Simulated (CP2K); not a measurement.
**Si2H5Cl (SMILES [SiH3][SiH2]Cl): GFN1-xTB**

Aim: the energy change on altering one bond length of Si2H5Cl at GFN1-xTB, from 2 runs. 

The results are computed with CP2K 2026.2.

2 further runs of the same task are left out: 2 set aside as unsound or not needed.

### Step 1. Starting point

Si2H5Cl has 8 atoms, charge 0, and is taken as a singlet. As SMILES, `[SiH3][SiH2]Cl`. Geometry: relaxed at PBE0-D4/def2-TZVP.

Bond lengths: Si1–Si2 2.338 Å, Si2–Cl3 2.065 Å, Si1–H4 1.488 Å, Si1–H5 1.486 Å, Si1–H6 1.486 Å, Si2–H7 1.485 Å, Si2–H8 1.485 Å. Some angles: Si1–Si2–Cl3 108.7°, Si1–Si2–H7 111.9°, Si1–Si2–H8 111.8°, Cl3–Si2–H7 107.7°, Cl3–Si2–H8 107.7°, Si2–Si1–H4 109.6°, Si2–Si1–H5 109.6°, Si2–Si1–H6 109.6°, H7–Si2–H8 108.8°, H4–Si1–H5 109.3°.

### Step 2. The energy at GFN1-xTB

Input file job.inp:

```
&GLOBAL
   PROJECT_NAME job
   RUN_TYPE ENERGY
   PRINT_LEVEL MEDIUM
&END GLOBAL

&FORCE_EVAL
   METHOD Quickstep
   &DFT
      CHARGE 0
      MULTIPLICITY 1
      &QS
         METHOD XTB
         EPS_DEFAULT 1.0E-10
         &XTB
            GFN_TYPE 1
            CHECK_ATOMIC_CHARGES F
         &END XTB
      &END QS
      &POISSON
         PERIODIC NONE
         POISSON_SOLVER ANALYTIC
      &END POISSON
      &SCF
         SCF_GUESS ATOMIC
         EPS_SCF 1.0E-07
         MAX_SCF 80
         ADDED_MOS 8
         &DIAGONALIZATION
            ALGORITHM STANDARD
         &END DIAGONALIZATION
         &MIXING
            METHOD BROYDEN_MIXING
            ALPHA 0.2
            NBUFFER 8
         &END MIXING
      &END SCF
      &PRINT
         &MOMENTS
            PERIODIC F
            REFERENCE COM
            MAX_MOMENT 1
         &END MOMENTS
         &MO ON
            ENERGIES T
            OCCUPATION_NUMBERS T
            NDIGITS 6
            &EACH
               QS_SCF 0
            &END EACH
            ADD_LAST NUMERIC
         &END MO
         &HIRSHFELD OFF
         &END HIRSHFELD
      &END PRINT
   &END DFT
   &SUBSYS
      &CELL
         ABC [angstrom] 12.5 11.8 11
         PERIODIC NONE
      &END CELL
      &COORD
         UNIT bohr
         Si    -1.3350915     1.6663605    -0.7375601
         Si     1.0835690    -1.7740749     0.6158617
         Cl     4.5950580    -0.4779117     1.7158713
         H     -3.8796077     0.7749767    -1.5363473
         H     -0.0648176     2.9115010    -2.9101782
         H     -1.6147710     3.5067648     1.3645712
         H     -0.0789906    -3.0666476     2.8183375
         H      1.4686951    -3.6488722    -1.4360029
      &END COORD
      &TOPOLOGY
         &CENTER_COORDINATES
         &END CENTER_COORDINATES
      &END TOPOLOGY
   &END SUBSYS
&END FORCE_EVAL
```

The run is started by

```console
$ OMP_NUM_THREADS=1 cp2k.psmp -i job.inp > job.out 2>&1
```

Output:

```text
CP2K| version string:                                       CP2K version 2026.2
[...]
 GLOBAL| Method name                                                        CP2K
[...]
 GLOBAL| Run type                                                         ENERGY
[...]
                             - Atoms:                                          8
[...]
                             - Spherical basis functions:                     37
[...]
 Number of electrons:                                                         20
[...]
     1 NoMix/Diag. 0.20E+00    0.0     0.25722410       -10.7066298430 -1.07E+01
[...]
    34 Broy./Diag. 0.20E+00    0.0     0.00000009       -10.7191671502 -1.50E-09
  *** SCF run converged in    34 steps ***
[...]
 TB_DIPOLE| Moment [Debye]         -0.24632756      -0.22680821      -0.05775805
 TB_DIPOLE| Derivative [a.u.]       0.00000000       0.00000000       0.00000000
[...]
 ENERGY| Total FORCE_EVAL ( QS ) energy [hartree]            -10.719167150205823
[...]
```

It took 0.3 s on 1 thread of Arm Neoverse V2, shared host.

### Step 3. The distorted shape, same level

Input file calc.inp:

```
&GLOBAL
 PROJECT calc
 RUN_TYPE ENERGY
 PRINT_LEVEL MEDIUM
&END GLOBAL

&FORCE_EVAL
 METHOD Quickstep
 &DFT
  ! Quickstep
  &QS
   METHOD XTB
   EPS_DEFAULT 1.0E-10
   &XTB
    GFN_TYPE 1
    CHECK_ATOMIC_CHARGES F
   &END XTB
  &END QS
  ! no periodic images
  &POISSON
   PERIODIC NONE
   POISSON_SOLVER ANALYTIC
  &END POISSON
  &SCF
   SCF_GUESS ATOMIC
   EPS_SCF 1.0E-07
   MAX_SCF 80
   ADDED_MOS 8
   &DIAGONALIZATION
    ALGORITHM STANDARD
   &END DIAGONALIZATION
   &MIXING
    METHOD BROYDEN_MIXING
    ALPHA 0.2
    NBUFFER 8
   &END MIXING
  &END SCF
  ! extra output
  &PRINT
   &MOMENTS
    PERIODIC F
    REFERENCE COM
    MAX_MOMENT 1
   &END MOMENTS
   &MO ON
    ENERGIES T
    OCCUPATION_NUMBERS T
    NDIGITS 6
    &EACH
     QS_SCF 0
    &END EACH
    ADD_LAST NUMERIC
   &END MO
   &HIRSHFELD OFF
   &END HIRSHFELD
  &END PRINT
 &END DFT
 &SUBSYS
  ! box in angstrom
  &CELL
   ABC 12.5 11.8 11.2
   PERIODIC NONE
  &END CELL
  &COORD
   UNIT bohr
   Si    -1.1606717     1.8602861    -1.0680014
   Si     1.2579888    -1.5801493     0.2854205
   Cl     4.7694779    -0.2839862     1.3854300
   H     -3.7051879     0.9689023    -1.8667886
   H      0.1096022     3.1054266    -3.2406195
   H     -1.4403511     3.7006904     1.0341299
   H     -0.0789906    -3.0666476     2.8183375
   H      1.6431150    -3.4549466    -1.7664442
  &END COORD
  &TOPOLOGY
   &CENTER_COORDINATES
   &END CENTER_COORDINATES
  &END TOPOLOGY
 &END SUBSYS
&END FORCE_EVAL
```

The run is started by

```console
$ OMP_NUM_THREADS=1 cp2k.psmp calc.inp > calc.out
```

Output:

```text
CP2K| version string:                                       CP2K version 2026.2
[...]
 GLOBAL| Method name                                                        CP2K
[...]
 GLOBAL| Run type                                                         ENERGY
[...]
                             - Atoms:                                          8
[...]
                             - Spherical basis functions:                     37
[...]
 Number of electrons:                                                         20
[...]
     1 NoMix/Diag. 0.20E+00    0.0     0.26583870       -10.6923752875 -1.07E+01
[...]
    41 Broy./Diag. 0.20E+00    0.0     0.00000007       -10.7064981150  9.64E-09
  *** SCF run converged in    41 steps ***
[...]
 TB_DIPOLE| Moment [Debye]         -0.13095881      -0.08261461      -0.30552132
 TB_DIPOLE| Derivative [a.u.]       0.00000000       0.00000000       0.00000000
[...]
 ENERGY| Total FORCE_EVAL ( QS ) energy [hartree]            -10.706498115024655
[...]
```

It took 0.3 s on 1 thread of Arm Neoverse V2, shared host.

### Step 4. Outcome

Level: GFN1-xTB.

```
                                                          quantity         value
                                         first shape: total energy  -10.71917 Eh
            first shape: dipole moment (from atomic charges alone)        0.34 D
                                          first shape: HOMO energy     -11.30 eV
                                          first shape: LUMO energy      -6.95 eV
                                        first shape: HOMO–LUMO gap       4.36 eV
                                    first shape: dispersion energy  -7.26 kJ/mol
                                     distorted shape: total energy  -10.70650 Eh
        distorted shape: dipole moment (from atomic charges alone)        0.34 D
                                      distorted shape: HOMO energy     -11.28 eV
                                      distorted shape: LUMO energy      -6.96 eV
                                    distorted shape: HOMO–LUMO gap       4.32 eV
                                distorted shape: dispersion energy  -7.35 kJ/mol
energy change with the Si2–H7 bond stretched from 1.485 to 1.708 Å      0.345 eV
```

What this shows: With the Si2–H7 bond stretched from 1.485 to 1.708 Å the energy rises by 0.34 eV (33.3 kJ/mol). The first shape isn't relaxed at this level, so the change isn't measured from a minimum. The dipole (first shape) comes from point charges on the atoms alone, without atomic dipoles, so it is partial. The dipole (distorted shape) comes from point charges on the atoms alone, without atomic dipoles, so it is partial.
